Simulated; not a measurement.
The input, for the program:

```yaml
crystal:
  periodic: [false, false, false]
  atoms:
    - {symbol: Ta, position_ang: [0.000000, -0.016196, 0.134207]}
    - {symbol: O, position_ang: [0.000000, 0.077043, -1.558659]}
    - {symbol: H, position_ang: [0.000000, 1.684643, 0.648045]}
basis:
  gaussian: {orbitals: def2-TZVPP}
total_charge: 1
magnetization: {spin_polarized: false, initial_magnetization: 1}
correlation: {method: ccsd_t, electrons: outside_noble_gas}
output: {forces: true}
```

```sh
$ dft run in.yaml --threads 2 --pin off --events-out ev --progress --plain --max-ram 24576MiB --backend cuda --devices 0, --max-vram 18GiB
```

Log:

```
640 factors; integrals over basis functions are off by at most 8.4e-4 eV
mean field evaluation 1: about -3561.6499 eV, gradient 9.5e1 eV
mean field evaluation 2: about -3561.6557 eV, gradient 9.5e1 eV
mean field evaluation 4: about -3578.8742 eV, gradient 2.1e1 eV
mean field evaluation 8: about -3580.0938 eV, gradient 8.0e-1 eV
mean field evaluation 16: about -3580.1174 eV, gradient 2.2e-6 eV
mean field evaluation 32: about -3580.1174 eV, gradient 2.6e-2 eV
mean field evaluation 64: about -3576.2269 eV, gradient 2.1e0 eV
mean field evaluation 96: about -3576.4150 eV, gradient 1.6e0 eV
mean field evaluation 128: about -3579.9182 eV, gradient 3.1e-3 eV
mean field evaluation 160: about -3574.1976 eV, gradient 1.1e1 eV
...
mean field evaluation 1056: about -3580.0549 eV, gradient 7.5e-1 eV
mean field evaluation 1088: about -3579.2223 eV, gradient 5.1e0 eV
determinant -3580.11741731 eV, -131.5668883954 hartree, with singles and doubles -3590.29970684 eV, -131.9410806339 hartree
determinant -3579.91817796 eV, -131.5595664843 hartree, with singles and doubles -3590.07695964 eV, -131.9328948251 hartree
determinant -3578.52524514 eV, -131.5083771474 hartree, with singles and doubles -3588.58280371 eV, -131.8779856076 hartree
determinant -3577.94051592 eV, -131.4868887448 hartree, with singles and doubles -3588.01656496 eV, -131.8571767173 hartree
determinant -3576.33286036 eV, -131.4278084929 hartree, with singles and doubles -3585.10562331 eV, -131.7502015847 hartree
determinant -3580.11741731 eV, -131.5668883954 hartree, with singles and doubles -3590.22245377 eV, -131.9382416357 hartree
determinant -3579.91817796 eV, -131.5595664843 hartree, with singles and doubles -3590.00415869 eV, -131.9302194397 hartree
5 core orbitals not correlated: weight in the atoms' cores, before any rotation towards them, 0.964 or more for the frozen orbitals, at most 0.030 for the correlated occupied ones
reference -3580.11741731 eV, -131.5668883954 hartree; 6, 5 occupied and 90, 91 virtual orbitals, 640 factors
second order -10.66450986 eV of doubles, -0.00961939 eV of singles
cycle   1  -10.10504640 eV  change   -9.9e-6 eV  update   4.1e-6
cycle   2  -10.10504021 eV  change    6.2e-6 eV  update   2.8e-6
cycle   3  -10.10504258 eV  change   -2.4e-6 eV  update   2.0e-6
cycle   4  -10.10504230 eV  change    2.8e-7 eV  update   7.4e-7
cycle   5  -10.10504264 eV  change   -3.4e-7 eV  update   3.7e-7
cycle   6  -10.10504231 eV  change    3.2e-7 eV  update   1.8e-7
cycle   7  -10.10504237 eV  change   -5.2e-8 eV  update   1.2e-7
cycle   8  -10.10504240 eV  change   -3.8e-8 eV  update   7.1e-8
perturbative correction -0.69197669 eV, -0.0254296744 hartree
the calculation of the forces begins
Total energy: -3590.91443641 eV, -131.9636715287 hartree
Atom 0 at     0.000000    -0.016196     0.134207 Å, force     0.000000    -0.112982    -0.154639 eV/Å
Atom 1 at     0.000000     0.077043    -1.558659 Å, force     0.000000     0.234361     0.449196 eV/Å
Atom 2 at     0.000000     1.684643     0.648045 Å, force    -0.000000    -0.121379    -0.294557 eV/Å
Dipole moment:     0.000000    -0.570371     0.772348 e Å
```

Forces (eV/Å):
```
Ta   0.000 -0.113 -0.155
O    0.000  0.234  0.449
H    0.000 -0.121 -0.295
```

Ran on 2 threads of AMD EPYC 7R13 with a shared H100 80 GB, shared host: 21 s wall, 0.96 GiB peak host memory.
